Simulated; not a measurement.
Zero-point energy: PBE against CCSD(T) for 20 period-3 main-group species (kcal/mol; each level at its own relaxed geometries; where no basis is named, def2-TZVP; correlated levels with the program's default frozen cores; DFT functionals carry a dispersion term only where D3 is named).

```csv
species,quantity,PBE,CCSD(T),PBE − CCSD(T)
"PH5, singlet",harmonic zero-point energy,25.22,26.94,-1.72
"H3Si-SiH (silylsilylene), singlet",harmonic zero-point energy,18.31,19.32,-1.01
"SH4, singlet",harmonic zero-point energy,20.59,21.58,-0.99
"SiH4, singlet",harmonic zero-point energy,18.92,19.78,-0.86
"[SH2F]+, singlet",harmonic zero-point energy,12.73,13.43,-0.70
"phosphine, singlet",harmonic zero-point energy,14.55,15.21,-0.66
"[SH3]+, singlet",harmonic zero-point energy,15.70,16.36,-0.66
"[H3Si]+, singlet",harmonic zero-point energy,13.40,14.05,-0.65
"AlH3, singlet",harmonic zero-point energy,11.22,11.73,-0.51
"AlH2F, singlet",harmonic zero-point energy,9.31,9.75,-0.44
"CH2S, singlet",harmonic zero-point energy,15.02,15.46,-0.44
"H2Si, singlet",harmonic zero-point energy,7.05,7.43,-0.38
"SiHF, singlet",harmonic zero-point energy,5.04,5.38,-0.35
"SH2, singlet",harmonic zero-point energy,9.21,9.54,-0.33
"SiHCl, singlet",harmonic zero-point energy,4.60,4.88,-0.28
"[BHCl]+, singlet",harmonic zero-point energy,7.54,7.74,-0.20
"[SOF]+, singlet",harmonic zero-point energy,3.81,4.01,-0.20
"[AlH2]+, singlet",harmonic zero-point energy,7.23,7.42,-0.19
"CCl2, singlet",harmonic zero-point energy,2.48,2.62,-0.13
"SiCl2, singlet",harmonic zero-point energy,1.68,1.78,-0.10
```

Over these rows PBE lies above CCSD(T) in 0 and below it in 20. Mean signed difference -0.54 kcal/mol (median -0.44), mean absolute 0.54 kcal/mol. Range: -1.72 (PH5, singlet) to -0.10 (SiCl2, singlet); the mean absolute value is 4.6 % of the mean CCSD(T) value.

CCSD(T) is a level with limits of its own, so these are differences from it and not errors. How the rows were picked: each rests on the lowest structure that CCSD(T) found for a species, here main-group singlets alone, and only if it has the bonds drawn (isomer and cluster sets apart). 21 such values of this class stand on points that pass the checks (modes over 15 cm⁻¹, clear bonding, no singlet with degenerate open orbitals and, where defined, T1 under 0.022 for singlets or 0.03 for open shells and <S²> within 0.1 of the pure value); d metals and atoms beyond krypton are not taken. For 20 of them PBE reaches like points (same bonds, angles within 12°, torsions within 30°, angle sums at three-coordinate atoms within 8°) that pass too; the other 1 are left out, so the spread may be understated. All of them are shown. Differences are taken before rounding.

SiCl2, singlet, SiHF, singlet, H3Si-SiH, singlet, CH2S, singlet, [SOF]+, singlet, H2Si, singlet, SiHCl, singlet, CCl2, singlet: The log notes that the restricted HF determinant, a minimum among restricted ones, is lowered by spin polarisation, as is common in HF with low-lying triplets, stretched bonds or diradicals.
[SOF]+, singlet: The multiplicity was held at 1; other spin states were not compared, and one may lie lower.
